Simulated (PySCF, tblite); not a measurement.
# C₃BN₃: Lewis adducts, NMR shifts

Aim: compute the Lewis adducts, NMR shifts of C₃BN₃ (`N#CB(C#N)C#N`).

Programs: tblite 0.8.0 and PySCF 2.14.0, with routines of our own; each step states its level. All values are computed. Atoms count from 0.

## 1. The system as given

7 atoms, charge 0, multiplicity 1; geometry from: start built from the parent or by distance geometry.

## 2. Geometry optimisation with GFN2-xTB

What the job is given:

```
{"job": {"kind": "relax", "xc": "GFN2-xTB", "basis": "xTB"}, "charge": 0, "multiplicity": 1}
N     -0.170500     2.650700     0.127800
C     -0.125900     1.517800    -0.134300
B      0.006200    -0.009200    -0.454900
C      1.341300    -0.631100    -0.066400
N      2.367100    -1.145400     0.260400
C     -1.247300    -0.863300    -0.042800
N     -2.164100    -1.509700     0.256000
```

Run with:

```sh
$ OMP_NUM_THREADS=1 python redox_run.py task.json out
```

This one command runs all jobs of the session in turn.

What it wrote:

```text
step      E/eV     max force
  0    -441.84678    4.957
  1    -441.30949   16.571
  2    -442.10580    1.629
  3    -442.14875    1.906
  4    -442.22837    0.878
  5    -442.23549    0.311
  6    -442.23892    0.369
  7    -442.24147    0.843
  8    -442.24786    0.675
  9    -442.26916    0.655
 10    -442.27949    0.736
 11    -442.29215    0.474
 12    -442.30545    0.562
 13    -442.32011    0.666
 14    -442.32655    0.392
 15    -442.31992    1.031
 16    -442.32839    0.071
 17    -442.32877    0.078
 18    -442.32939    0.091
 19    -442.32958    0.051
 20    -442.32978    0.069
 21    -442.32987    0.078
 22    -442.33001    0.055
 23    -442.33004    0.020
 24    -442.33005    0.011
 25    -442.33006    0.014
 26    -442.33006    0.017
 27    -442.33007    0.016
 28    -442.33008    0.008
```

The steps of the relaxation: (the energy doesn't fall at every step)

```
step  energy from step 0 (eV)  largest force (eV/Å)
   0                   0.0000                4.9573
   1                   0.5373               16.5708
   2                  -0.2590                1.6285
   3                  -0.3020                1.9057
   4                  -0.3816                0.8775
   5                  -0.3887                0.3106
   6                  -0.3921                0.3690
   7                  -0.3947                0.8434
   8                  -0.4011                0.6746
   9                  -0.4224                0.6548
  10                  -0.4327                0.7356
  11                  -0.4454                0.4739
  12                  -0.4587                0.5616
  13                  -0.4733                0.6657
  14                  -0.4798                0.3924
  15                  -0.4731                1.0315
  16                  -0.4816                0.0708
  17                  -0.4820                0.0783
  18                  -0.4826                0.0908
  19                  -0.4828                0.0512
  20                  -0.4830                0.0691
  21                  -0.4831                0.0778
  22                  -0.4832                0.0555
  23                  -0.4833                0.0196
  24                  -0.4833                0.0108
  25                  -0.4833                0.0140
  26                  -0.4833                0.0168
  27                  -0.4833                0.0162
  28                  -0.4833                0.0082
```

Close pairs (by a distance rule), those that changed most:

```
 bond  before (Å)  after (Å)  change (Å)
B2–C5       1.572      1.517      -0.055
C1–B2       1.566      1.517      -0.049
C3–N4       1.193      1.147      -0.046
N0–C1       1.164      1.147      -0.016
C5–N6       1.161      1.147      -0.014
B2–C3       1.523      1.517      -0.006
```

The end geometry stands in the next job.

## 3. Harmonic vibrations with GFN2-xTB

What the job is given:

```
{"job": {"kind": "ir", "xc": "GFN2-xTB", "basis": "xTB"}, "charge": 0, "multiplicity": 1}
N     -0.198504     2.657929    -0.096900
C     -0.114501     1.514373    -0.058316
B     -0.000575     0.002810    -0.007590
C      1.366627    -0.653827     0.016333
N      2.400545    -1.150794     0.034450
C     -1.251389    -0.854605     0.018898
N     -2.195536    -1.506077     0.038969
```

What it wrote:

```text
mode    cm-1     km/mol
  1     100.3      7.38
  2     100.7      7.38
  3     121.0     47.25
  4     279.3      0.00
  5     279.5      0.00
  6     318.9      0.00
  7     484.3      2.77
  8     484.9      2.71
  9     549.7      0.00
 10     560.1     34.98
 11    1106.1     40.67
 12    1107.7     41.00
 13    2326.0      9.64
 14    2326.2      9.64
 15    2350.5      0.00
ZPE 74.738  H(298)-E 96.065  G(298)-E -3.751 kJ/mol  S 334.78 J/(mol K)
```

Which atoms move in the most intense modes:

```
cm⁻¹  km/mol                               atoms
 100     7.4           N6 42 %, N4 29 %, N0 10 %
 101     7.4           N0 44 %, N4 25 %, N6 12 %
 121    47.2  B2 32 %, N0 16 %, N6 16 %, N4 16 %
 560    35.0  B2 55 %, C3 13 %, C1 13 %, C5 13 %
1106    40.7                             B2 79 %
1108    41.0                             B2 79 %
2326     9.6           C3 39 %, N4 28 %, C5 11 %
2326     9.6  C1 30 %, C5 27 %, N0 22 %, N6 20 %
```

## 4. Geometry optimisation at PBE0-D3(BJ)/ma-def2-SVP

Settings changed since step 3:

```diff
@@ -1,2 +1,2 @@
-{"job": {"kind": "ir", "xc": "GFN2-xTB", "basis": "xTB"}, "charge": 0, "multiplicity": 1}
+{"job": {"xc": "PBE0", "basis": "ma-def2-SVP", "d3": "d3bj", "grid": 1, "kind": "geom"}, "charge": 0, "multiplicity": 1}
 N     -0.198504     2.657929    -0.096900
```

What it wrote:

```text
step   0  E = -302.79141589  max force = 0.033779
step   1  E = -302.79290878  max force = 0.000518
step   2  E = -302.79291086  max force = 0.000113
optimisation converged
```

Wall time 11 s (1 thread of Arm Neoverse V2, shared host); peak memory 0.48 GiB.

Relaxation path:

```
step  energy from step 0 (eV)  largest force component (eV/Å)
   0                   0.0000                          1.7370
   1                  -0.0406                          0.0266
   2                  -0.0407                          0.0058
```

Distances of close pairs at the start and the end, largest changes first:

```
 bond  before (Å)  after (Å)  change (Å)
C5–N6       1.147      1.161      +0.013
N0–C1       1.147      1.161      +0.013
C3–N4       1.147      1.161      +0.013
B2–C5       1.517      1.528      +0.011
C1–B2       1.517      1.528      +0.011
B2–C3       1.517      1.528      +0.011
```

Where it ended (Å):

```
N    -0.2139    2.6787   -0.1106
C    -0.1237    1.5223   -0.0673
B    -0.0002    0.0007   -0.0079
C     1.3815   -0.6508    0.0153
N     2.4312   -1.1456    0.0332
C    -1.2566   -0.8681    0.0282
N    -2.2115   -1.5274    0.0536
```

```
                         at the end point                value
  point group (found at 0.08 Å tolerance)                  D3h
rotational constants (GHz, main isotopes)  2.612, 2.603, 1.304
                        dipole moment (D)                 0.01
```

## 5. Relaxing the molecule with GFN2-xTB

This step treats C5H5N, `c1ccncc1`.

What the job is given:

```
{"job": {"kind": "relax", "xc": "GFN2-xTB", "basis": "xTB"}, "charge": 0, "multiplicity": 1}
N     -1.530400    -0.261000     0.000600
C     -0.725900    -1.326800    -0.007900
C      0.656700    -1.079700     0.012700
C      1.160700     0.220200    -0.025200
C      0.256700     1.245400    -0.001900
C     -1.096800     0.998000    -0.016600
H     -1.112100    -2.348200     0.015300
H      1.332700    -1.903400     0.021600
H      2.259300     0.371000    -0.009900
H      0.597700     2.282300    -0.019200
H     -1.787900     1.807500    -0.021400
```

What it wrote:

```text
step      E/eV     max force
  0    -439.24292    2.186
  1    -439.37317    1.100
  2    -439.42180    0.837
  3    -439.44923    0.354
  4    -439.45612    0.253
  5    -439.46066    0.217
  6    -439.46332    0.213
  7    -439.46544    0.112
  8    -439.46619    0.091
  9    -439.46651    0.051
 10    -439.46664    0.031
 11    -439.46671    0.020
 12    -439.46674    0.024
 13    -439.46678    0.020
 14    -439.46680    0.012
 15    -439.46681    0.007
```

The steps of the relaxation:

```
step  energy from step 0 (eV)  largest force (eV/Å)
   0                   0.0000                2.1863
   1                  -0.1302                1.1004
   2                  -0.1789                0.8371
   3                  -0.2063                0.3542
   4                  -0.2132                0.2532
   5                  -0.2177                0.2174
   6                  -0.2204                0.2132
   7                  -0.2225                0.1116
   8                  -0.2233                0.0915
   9                  -0.2236                0.0511
  10                  -0.2237                0.0309
  11                  -0.2238                0.0198
  12                  -0.2238                0.0236
  13                  -0.2239                0.0199
  14                  -0.2239                0.0121
  15                  -0.2239                0.0073
```

Distances of close pairs at the start and the end, largest changes first:

```
  bond  before (Å)  after (Å)  change (Å)
 C3–H8       1.109      1.081      -0.028
 C3–C4       1.367      1.386      +0.019
C5–H10       1.064      1.082      +0.018
 C1–C2       1.405      1.387      -0.018
 N0–C1       1.335      1.322      -0.014
 C2–H7       1.066      1.079      +0.014
 C4–H9       1.092      1.079      -0.012
 C4–C5       1.376      1.387      +0.011
```

The final coordinates are the input of the step that follows.

## 6. Vibrational analysis with GFN2-xTB

What the job is given:

```
{"job": {"kind": "ir", "xc": "GFN2-xTB", "basis": "xTB"}, "charge": 0, "multiplicity": 1}
N     -1.560493    -0.269241    -0.005201
C     -0.697783    -1.270396     0.004811
C      0.677717    -1.092289     0.005260
C      1.171195     0.202739    -0.006479
C      0.272123     1.257319    -0.014565
C     -1.083219     0.963137    -0.013232
H     -1.133841    -2.261247     0.012548
H      1.342289    -1.942614     0.015182
H      2.236282     0.386611    -0.009441
H      0.612865     2.281275    -0.021413
H     -1.826285     1.750047    -0.019398
```

What it wrote:

```text
mode    cm-1     km/mol
  1     326.5      0.00
  2     375.8      3.50
  3     581.3      3.94
  4     616.9      0.59
  5     687.3     16.37
  6     720.4      6.52
  7     892.1      0.00
  8     912.6      0.57
  9     925.7      0.00
 10     937.4      0.02
 11     986.2     11.93
 12    1081.2      1.01
 13    1098.4      1.23
 14    1101.5      3.53
 15    1165.5      0.00
 16    1207.9      2.29
 17    1275.3      1.56
 18    1284.3      1.34
 19    1409.9      7.13
 20    1450.1      6.79
 21    1574.5      8.96
 22    1582.9     44.94
 23    3054.2     29.10
 24    3056.9     30.49
 25    3069.2     21.68
 26    3090.2     67.72
 27    3093.4     23.98
ZPE 224.645  H(298)-E 238.930  G(298)-E 154.081 kJ/mol  S 284.59 J/(mol K)
```

The strongest bands and the atoms that carry them (share of the mass-weighted mode):

```
cm⁻¹  km/mol                                atoms
 687    16.4  N0 16 %, C2 14 %, C4 14 %, H10 11 %
 986    11.9   N0 23 %, C3 15 %, C4 15 %, C2 15 %
1583    44.9   C5 22 %, C1 22 %, C2 20 %, C4 20 %
3054    29.1                              H6 90 %
3057    30.5                             H10 90 %
3069    21.7                              H8 80 %
3090    67.7                     H7 56 %, H9 34 %
3093    24.0            H9 50 %, H7 28 %, H8 12 %
```

## 7. Relaxing the molecule at PBE0-D3(BJ)/ma-def2-SVP

This step treats C₅H₅N, `c1ccncc1`.

Settings changed since step 6:

```diff
@@ -1,2 +1,2 @@
-{"job": {"kind": "ir", "xc": "GFN2-xTB", "basis": "xTB"}, "charge": 0, "multiplicity": 1}
+{"job": {"xc": "PBE0", "basis": "ma-def2-SVP", "d3": "d3bj", "grid": 1, "kind": "geom"}, "charge": 0, "multiplicity": 1}
 N     -1.560493    -0.269241    -0.005201
```

What it wrote:

```text
step   0  E = -247.82392359  max force = 0.010024
step   1  E = -247.82502267  max force = 0.001458
step   2  E = -247.82502940  max force = 0.000083
optimisation converged
```

Wall time 14 s (1 thread of Arm Neoverse V2, shared host); peak memory 0.5 GiB.

Along the way:

```
step  energy from step 0 (eV)  largest force component (eV/Å)
   0                   0.0000                          0.5155
   1                  -0.0299                          0.0750
   2                  -0.0301                          0.0043
```

Distances of close pairs at the start and the end, largest changes first:

```
  bond  before (Å)  after (Å)  change (Å)
C5–H10       1.082      1.096      +0.014
 C1–H6       1.083      1.096      +0.013
 C4–H9       1.079      1.092      +0.013
 C2–H7       1.079      1.092      +0.013
 C3–H8       1.081      1.093      +0.012
 N0–C5       1.322      1.331      +0.010
 N0–C1       1.322      1.331      +0.009
 C4–C5       1.387      1.396      +0.009
```

Final coordinates:

```
N    -1.5751   -0.2771   -0.0032
C    -0.7003   -1.2804    0.0050
C     0.6830   -1.0954    0.0041
C     1.1762    0.2073   -0.0058
C     0.2677    1.2632   -0.0144
C    -1.0957    0.9646   -0.0127
H    -1.1214   -2.2923    0.0127
H     1.3538   -1.9572    0.0111
H     2.2528    0.3968   -0.0068
H     0.6041    2.3022   -0.0224
H    -1.8367    1.7721   -0.0194
```

```
                         at the end point                value
  point group (found at 0.08 Å tolerance)                  C2v
rotational constants (GHz, main isotopes)  6.045, 5.836, 2.969
                        dipole moment (D)                 2.37
```

## 8. Geometry optimisation with GFN2-xTB

This step treats CH₃−, `[CH3-]`.

What the job is given:

```
{"job": {"kind": "relax", "xc": "GFN2-xTB", "basis": "xTB"}, "charge": -1, "multiplicity": 1}
C      0.027200     0.007900     0.267000
H      1.023800    -0.155000    -0.116000
H     -0.617000    -0.825100    -0.083400
H     -0.413600     0.981800    -0.113400
```

What it wrote:

```text
step      E/eV     max force
  0    -101.02231    2.180
  1    -101.10069    1.383
  2    -101.16277    0.484
  3    -101.17135    0.432
  4    -101.17814    0.217
  5    -101.18012    0.077
  6    -101.18028    0.037
  7    -101.18031    0.011
  8    -101.18032    0.006
```

The steps of the relaxation:

```
step  energy from step 0 (eV)  largest force (eV/Å)
   0                   0.0000                2.1802
   1                  -0.0784                1.3834
   2                  -0.1405                0.4838
   3                  -0.1490                0.4321
   4                  -0.1558                0.2173
   5                  -0.1578                0.0771
   6                  -0.1580                0.0373
   7                  -0.1580                0.0106
   8                  -0.1580                0.0057
```

Distances of close pairs at the start and the end, largest changes first:

```
 bond  before (Å)  after (Å)  change (Å)
C0–H1       1.080      1.146      +0.066
C0–H2       1.110      1.146      +0.036
C0–H3       1.135      1.146      +0.011
```

The final coordinates are the input of the step that follows.

## 9. Harmonic vibrations with GFN2-xTB

What the job is given:

```
{"job": {"kind": "ir", "xc": "GFN2-xTB", "basis": "xTB"}, "charge": -1, "multiplicity": 1}
C      0.011892     0.008874     0.369951
H      1.020904    -0.134785    -0.154118
H     -0.622212    -0.813711    -0.114189
H     -0.390116     0.949167    -0.147352
```

What it wrote:

```text
mode    cm-1     km/mol
  1    1317.2     37.16
  2    1605.1     87.76
  3    1605.7     87.93
  4    2337.7   1009.11
  5    2337.9   1008.14
  6    2465.8     84.13
ZPE 69.799  H(298)-E 79.759  G(298)-E 22.021 kJ/mol  S 193.66 J/(mol K)
```

Which atoms move in the most intense modes:

```
cm⁻¹  km/mol                               atoms
1317    37.2  H3 27 %, H1 27 %, H2 27 %, C0 18 %
1605    87.8           H3 43 %, H1 39 %, H2 10 %
1606    87.9           H2 52 %, H1 23 %, H3 19 %
2338  1009.1                    H1 56 %, H3 32 %
2338  1008.1                    H2 57 %, H3 30 %
2466    84.1           H2 33 %, H3 33 %, H1 33 %
```

## 10. Optimising the geometry at PBE0-D3(BJ)/ma-def2-SVP

This step treats CH₃−, `[CH3-]`.

What the job is given:

```
{"job": {"xc": "PBE0", "basis": "ma-def2-SVP", "d3": "d3bj", "grid": 1, "kind": "geom"}, "charge": -1, "multiplicity": 1}
C      0.011892     0.008874     0.369951
H      1.020904    -0.134785    -0.154118
H     -0.622212    -0.813711    -0.114189
H     -0.390116     0.949167    -0.147352
```

What it wrote:

```text
step   0  E = -39.74743337  max force = 0.028037
step   1  E = -39.74916749  max force = 0.012588
step   2  E = -39.74984340  max force = 0.004547
step   3  E = -39.74999671  max force = 0.002088
step   4  E = -39.75001481  max force = 0.000865
step   5  E = -39.75001674  max force = 0.000125
optimisation converged
```

It took 0.92 s on 1 thread of Arm Neoverse V2, shared host.

Along the way:

```
step  energy from step 0 (eV)  largest force component (eV/Å)
   0                   0.0000                          1.4417
   1                  -0.0472                          0.6473
   2                  -0.0656                          0.2338
   3                  -0.0698                          0.1074
   4                  -0.0702                          0.0445
   5                  -0.0703                          0.0064
```

Distances of close pairs at the start and the end, largest changes first:

```
 bond  before (Å)  after (Å)  change (Å)
C0–H3       1.146      1.112      -0.034
C0–H1       1.146      1.112      -0.034
C0–H2       1.146      1.112      -0.034
```

The end geometry:

```
atom     x (Å)     y (Å)     z (Å)
  C0   0.13247  -0.10130   0.22683
  H1   0.87231  -0.01029  -0.59898
  H2  -0.68393  -0.78165  -0.10181
  H3  -0.30041   0.90325   0.42843
```

```
                         at the end point                value
  point group (found at 0.08 Å tolerance)                  C3v
rotational constants (GHz, main isotopes)  252.2, 251.9, 153.6
```

## 11. Single point (C₃BN₃): wB97X-D3(BJ)/ma-def2-SVP

Geometry: PBE0-D3(BJ)/ma-def2-SVP.

What the job is given:

```
{"job": {"kind": "sp", "xc": "wB97X", "basis": "ma-def2-SVP", "d3": "d3bj", "grid": 2}, "charge": 0, "multiplicity": 1}
N     -0.213891     2.678683    -0.110597
C     -0.123684     1.522333    -0.067312
B     -0.000223     0.000747    -0.007909
C      1.381486    -0.650778     0.015333
N      2.431250    -1.145604     0.033219
C     -1.256564    -0.868067     0.028231
N     -2.211522    -1.527382     0.053620
```

What it wrote:

```text
coarse grid: 7536 points
cycle   1  E = -303.0732126346  dE =  9.726e-01  |g| = 7.356e-01  |ddm| = 3.771e+00
cycle   2  E = -302.8509973572  dE =  2.222e-01  |g| = 1.314e+00  |ddm| = 1.908e+00
cycle   3  E = -303.2296079401  dE = -3.786e-01  |g| = 5.506e-02  |ddm| = 9.722e-01
cycle   4  E = -303.2307158990  dE = -1.108e-03  |g| = 1.506e-02  |ddm| = 1.828e-01
cycle   5  E = -303.2308068183  dE = -9.092e-05  |g| = 2.417e-03  |ddm| = 4.200e-02
cycle   6  E = -303.2308113033  dE = -4.485e-06  |g| = 9.603e-04  |ddm| = 1.075e-02
final grid: 77808 points
cycle   7  E = -303.2534588929  dE = -5.501e-06  |g| = 8.413e-04  |ddm| = 1.392e-02
cycle   8  E = -303.2534592791  dE = -3.863e-07  |g| = 4.301e-04  |ddm| = 2.435e-03
cycle   9  E = -303.2534593390  dE = -5.985e-08  |g| = 3.889e-04  |ddm| = 6.700e-04
cycle  10  E = -303.2534593877  dE = -4.877e-08  |g| = 9.808e-05  |ddm| = 4.722e-04
cycle  11  E = -303.2534593943  dE = -6.533e-09  |g| = 5.234e-05  |ddm| = 1.951e-04
converged SCF energy = -303.2534593943
```

Wall time 3 s (1 thread of Arm Neoverse V2, shared host); peak memory 0.58 GiB.

[end of part 1 of 4]
